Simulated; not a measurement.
Molecular dynamics of FH5Si2

Input:

```yaml
crystal:
  periodic: [false, false, false]
  atoms:
    - { symbol: Si, position_ang: [0.005222, -0.004843, -0.056637] }
    - { symbol: Si, position_ang: [0.019583, 0.004552, 2.280322] }
    - { symbol: H, position_ang: [-1.381395, -0.211555, 2.747261] }
    - { symbol: H, position_ang: [0.872268, -1.087547, 2.828374] }
    - { symbol: H, position_ang: [0.500742, 1.306527, 2.822042] }
    - { symbol: F, position_ang: [1.498161, 0.200995, -0.649865] }
    - { symbol: H, position_ang: [-0.861976, 1.093931, -0.569747] }
    - { symbol: H, position_ang: [-0.528605, -1.30206, -0.56145] }
basis:
  gaussian: { orbitals: "6-31G*" }
hamiltonian:
  xc: r2scan
md:
  timestep: 0.5
  n_steps: 300
  ensemble: nve
  temperature: 400.0
  initial_velocities: maxwell_boltzmann
  seed: 9711
  masses: [{ species: H, mass: 10.0 }]
```

Run as:

```bash
$ dft run input.yaml --threads 1 --pin off --max-ram 2048MiB --backend cpu --events-out ev --progress --plain --runs-dir out
```

It starts from a relaxed structure.

Output, in part (step lines, the closing report, with atoms numbered from 0):

```
md step     0: t =     0.00 fs  T =   400.0 K  F+E_penalty+E_count = -18550.94335730 eV  E_kin = 0.310224 eV  conserved = -18550.63313330 eV  (23 SCF iters)
md step     1: t =     0.50 fs  T =   399.0 K  F+E_penalty+E_count = -18550.94261631 eV  E_kin = 0.309482 eV  conserved = -18550.63313397 eV  (21 SCF iters)
md step     2: t =     1.00 fs  T =   396.2 K  F+E_penalty+E_count = -18550.94039634 eV  E_kin = 0.307264 eV  conserved = -18550.63313269 eV  (21 SCF iters)
md step     3: t =     1.50 fs  T =   391.5 K  F+E_penalty+E_count = -18550.93672428 eV  E_kin = 0.303595 eV  conserved = -18550.63312932 eV  (21 SCF iters)
md step     4: t =     2.00 fs  T =   384.9 K  F+E_penalty+E_count = -18550.93165883 eV  E_kin = 0.298535 eV  conserved = -18550.63312398 eV  (21 SCF iters)
md step     5: t =     2.50 fs  T =   376.7 K  F+E_penalty+E_count = -18550.92529005 eV  E_kin = 0.292173 eV  conserved = -18550.63311682 eV  (21 SCF iters)
md step     6: t =     3.00 fs  T =   367.0 K  F+E_penalty+E_count = -18550.91773821 eV  E_kin = 0.284630 eV  conserved = -18550.63310782 eV  (21 SCF iters)
md step     7: t =     3.50 fs  T =   355.9 K  F+E_penalty+E_count = -18550.90915243 eV  E_kin = 0.276055 eV  conserved = -18550.63309743 eV  (21 SCF iters)
[... lines left out ...]
md step   297: t =   148.50 fs  T =   275.0 K  F+E_penalty+E_count = -18550.84631766 eV  E_kin = 0.213253 eV  conserved = -18550.63306503 eV  (24 SCF iters)
md step   298: t =   149.00 fs  T =   274.9 K  F+E_penalty+E_count = -18550.84628552 eV  E_kin = 0.213223 eV  conserved = -18550.63306251 eV  (21 SCF iters)
md step   299: t =   149.50 fs  T =   274.4 K  F+E_penalty+E_count = -18550.84590124 eV  E_kin = 0.212842 eV  conserved = -18550.63305973 eV  (21 SCF iters)
md step   300: t =   150.00 fs  T =   273.5 K  F+E_penalty+E_count = -18550.84520740 eV  E_kin = 0.212151 eV  conserved = -18550.63305675 eV  (24 SCF iters)
Total energy: -18550.84521835 eV, -681.7309875598 hartree
Atom 0 at     0.004274    -0.055443    -0.051576 Å, force     0.762732     0.706833    -0.331247 eV/Å
Atom 1 at     0.033285    -0.015411     2.251387 Å, force    -0.703855    -0.340786     0.990481 eV/Å
Atom 2 at    -1.399381     0.155549     2.790678 Å, force     0.646312    -0.123587    -0.365312 eV/Å
Atom 3 at     0.543200    -1.321449     2.857789 Å, force    -0.018536     0.636470    -0.198906 eV/Å
Atom 4 at     0.769545     1.197474     2.724443 Å, force     0.109195    -0.206454     0.027266 eV/Å
Atom 5 at     1.460825     0.439581    -0.626625 Å, force    -0.597664    -0.202279     0.196281 eV/Å
Atom 6 at    -1.035640     0.912633    -0.504741 Å, force    -0.001504    -0.083158    -0.118250 eV/Å
Atom 7 at    -0.241577    -1.400009    -0.578791 Å, force    -0.196680    -0.387038    -0.200314 eV/Å
Dipole moment:    -0.210151    -0.097855     0.064063 e Å
```

The steps, from the saved trajectory:

| time (fs) | T (K) | potential energy less start (eV) | conserved less start (meV/atom) |
| --- | --- | --- | --- |
| 0 | 400 | 0.000 | 0.00 |
| 5 | 317 | 0.064 | 0.01 |
| 10 | 208 | 0.149 | 0.02 |
| 15 | 215 | 0.143 | 0.01 |
| 20 | 197 | 0.158 | 0.01 |
| 25 | 104 | 0.230 | 0.02 |
| 30 | 78 | 0.250 | 0.02 |
| 35 | 158 | 0.187 | 0.01 |
| 40 | 244 | 0.121 | 0.01 |
| 45 | 261 | 0.108 | 0.01 |
| 50 | 270 | 0.101 | 0.01 |
| 55 | 296 | 0.081 | 0.01 |
| 60 | 257 | 0.111 | 0.01 |
| 65 | 200 | 0.155 | 0.01 |
| 70 | 158 | 0.188 | 0.01 |
| 75 | 115 | 0.221 | 0.01 |
| 80 | 106 | 0.228 | 0.02 |
| 85 | 149 | 0.194 | 0.01 |
| 90 | 218 | 0.141 | 0.01 |
| 95 | 248 | 0.118 | 0.01 |
| 100 | 251 | 0.116 | 0.01 |
| 105 | 275 | 0.097 | 0.01 |
| 110 | 252 | 0.115 | 0.01 |
| 115 | 184 | 0.167 | 0.01 |
| 120 | 140 | 0.202 | 0.01 |
| 125 | 133 | 0.207 | 0.01 |
| 130 | 145 | 0.198 | 0.01 |
| 135 | 157 | 0.189 | 0.01 |
| 140 | 199 | 0.156 | 0.01 |
| 145 | 259 | 0.109 | 0.01 |
| 150 | 274 | 0.098 | 0.01 |

All steps were run. The conserved energy stayed within 0.021 meV per atom of its start (net change 0.0095 meV per atom), so the integration is sound. Over the second half the temperature averaged 0.48 of the 400 K drawn at the start: a run that starts near a minimum puts about half its kinetic energy into the potential. A run of 0.15 ps of so small a system gives no equilibrium averages.

The same pairs are bonded in the first frame and the last. Pairs count as bonded within 1.25 times the sum of covalent radii (0.12 Å more for H–H).

Last frame:

```xyz
8
Properties=species:S:1:pos:R:3
Si 0.004 -0.055 -0.052
Si 0.033 -0.015 2.251
H -1.399 0.155 2.791
H 0.543 -1.321 2.858
H 0.769 1.198 2.724
F 1.461 0.440 -0.627
H -1.036 0.913 -0.505
H -0.242 -1.400 -0.579
```

Run time: 17 min on 1 thread of Arm Neoverse V1 (shared host), peak memory 0.12 GiB.
